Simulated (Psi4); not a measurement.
# HF/3-21G run of N2 (nitrogen)

Aim: the energy change on altering one bond length of N2 (nitrogen) at HF/3-21G, from 2 runs. 

The calculation is run with Psi4 1.11.

1 further run of the same task is left out (it didn't finish).

### Step 1. The system as given

The species is N2 (2 atoms), meant as a singlet with charge 0. SMILES: `N#N`. The coordinates come from a PBE0-D4/def2-TZVP relaxation.

Bond lengths: N1–N2 1.090 Å.

### Step 2. A single-point energy at HF/3-21G

n2.xyz reads:

```xyz
2
N2
N      0.465500    -0.150300     0.239800
N     -0.465500     0.150300    -0.239800
```

run.py reads:

```python
import numpy as np
from ase.calculators.psi4 import Psi4
from ase.io import read

a = read('n2.xyz')
calc = Psi4(atoms=a, method='hf', basis='3-21G', memory='1600MB', num_threads=1, charge=0, multiplicity=1, label='n2')
calc.psi4.set_options({'puream': True, 'e_convergence': 1e-09, 'd_convergence': 1e-08, 'scf_type': 'pk'})
a.calc = calc

print(f'energy: {a.get_potential_energy():.6f} eV')
```

Command:

```bash
$ python run.py
```

n2.dat, cut to the lines that bear on the results:

```text
[...]
  Running in c1 symmetry.
[...]
  Nuclear repulsion =   23.798341769446314
[...]
  Multiplicity = 1
[...]
  Nalpha       = 7
  Nbeta        = 7
[...]
    Number of basis functions: 18
[...]
   @RHF iter   1:  -108.29380583941877   -7.39487e-01   6.36849e-03 DIIS/ADIIS
[...]
   @RHF iter   7:  -108.30080998631320   -5.57066e-12   9.26952e-09 DIIS
[...]
    Orbital Energies [Eh]
    ---------------------
    Doubly Occupied:
       1A    -15.612409     2A    -15.611636     3A     -1.513869
       4A     -0.759032     5A     -0.616850     6A     -0.616850
       7A     -0.615443
[...]
  @RHF Final Energy:  -108.30080998631320
   => Energetics <=
    Nuclear Repulsion Energy =             23.7983417694463135
    One-Electron Energy =                -193.5061276981344918
    Two-Electron Energy =                  61.4069759423749701
    Total Energy =                       -108.3008099863131974
[...]
 Multipole Moments:
 ------------------------------------------------------------------------------------
     Multipole            Electronic (a.u.)      Nuclear  (a.u.)        Total (a.u.)
 ------------------------------------------------------------------------------------
 L = 1.  Multiply by 2.5417464519 to convert [e a0] to [Debye]
 Dipole X            :          0.0000000            0.0000000            0.0000000
 Dipole Y            :         -0.0000000            0.0000000           -0.0000000
 Dipole Z            :          0.0000000            0.0000000            0.0000000
 Magnitude           :                                                    0.0000000
[...]
```

The script printed:

```text
energy: -2947.015147 eV
```

It took 1.2 s on 1 thread of AMD EPYC 9R45 (Zen 5), shared host; peak memory 0.19 GiB.

### Step 3. The distorted shape

n2.py reads:

```python
import psi4

psi4.set_memory('1600 MB')
psi4.set_num_threads(1)
psi4.set_output_file('output.dat', False)

m = psi4.geometry("""
N
N 1 1.961201
units angstrom
symmetry c1
""")

psi4.set_options(dict(basis='3-21G', reference='rhf', puream=True, e_convergence=1e-09, d_convergence=1e-08, scf_type='pk'))

E, wfn = psi4.energy('scf', molecule=m, return_wfn=True)
psi4.oeprop(wfn, 'DIPOLE', 'MAYER_INDICES', 'WIBERG_LOWDIN_INDICES')
print(f'total energy {E:.8f} hartree = {E * 27.211386:.5f} eV')
```

Command:

```bash
$ python n2.py
```

output.dat, cut to the lines that bear on the results:

```text
[...]
  Running in c1 symmetry.
[...]
  Nuclear repulsion =   13.221328830053626
[...]
  Multiplicity = 1
[...]
  Nalpha       = 7
  Nbeta        = 7
[...]
    Number of basis functions: 18
[...]
   @RHF iter   1:  -107.76212349301085   -1.54654e+00   6.67171e-03 DIIS/ADIIS
[...]
   @RHF iter   8:  -107.76837363522608   -2.84217e-14   3.22700e-10 DIIS
[...]
    Orbital Energies [Eh]
    ---------------------
    Doubly Occupied:
       1A    -15.715204     2A    -15.714708     3A     -1.085282
       4A     -0.937124     5A     -0.461745     6A     -0.386620
       7A     -0.386620
[...]
  @RHF Final Energy:  -107.76837363522608
   => Energetics <=
    Nuclear Repulsion Energy =             13.2213288300536256
    One-Electron Energy =                -172.6047956371949113
    Two-Electron Energy =                  51.6150931719151984
    Total Energy =                       -107.7683736352260837
[...]
 Multipole Moments:
 ------------------------------------------------------------------------------------
     Multipole            Electronic (a.u.)      Nuclear  (a.u.)        Total (a.u.)
 ------------------------------------------------------------------------------------
 L = 1.  Multiply by 2.5417464519 to convert [e a0] to [Debye]
 Dipole X            :         -0.0000000            0.0000000           -0.0000000
 Dipole Y            :         -0.0000000            0.0000000           -0.0000000
 Dipole Z            :         -0.0000000            0.0000000           -0.0000000
 Magnitude           :                                                    0.0000000
[...]
```

The script printed:

```text
total energy -107.76837364 hartree = -2932.52681 eV
```

It took 1.1 s on 1 thread of AMD EPYC 9R45 (Zen 5), shared host; peak memory 0.18 GiB.

### Step 4. Summary of results

At HF/3-21G:

| quantity | value |
| --- | --- |
| first shape: total energy | -108.30081 Eh |
| first shape: dipole moment | 0.00 D |
| first shape: HOMO energy | -16.75 eV |
| first shape: LUMO energy | 4.96 eV |
| first shape: HOMO–LUMO gap | 21.70 eV |
| distorted shape: total energy | -107.76837 Eh |
| distorted shape: dipole moment | 0.00 D |
| distorted shape: HOMO energy | -10.52 eV |
| distorted shape: LUMO energy | -1.64 eV |
| distorted shape: HOMO–LUMO gap | 8.88 eV |
| energy change with the N1–N2 bond stretched from 1.090 to 1.961 Å | 14.488 eV |

In words: With the N1–N2 bond stretched from 1.090 to 1.961 Å the energy rises by 14.49 eV (334 kcal/mol). The first shape isn't relaxed at this level, so the change isn't measured from a minimum. A restricted reference can't describe the breaking bond well at this length.
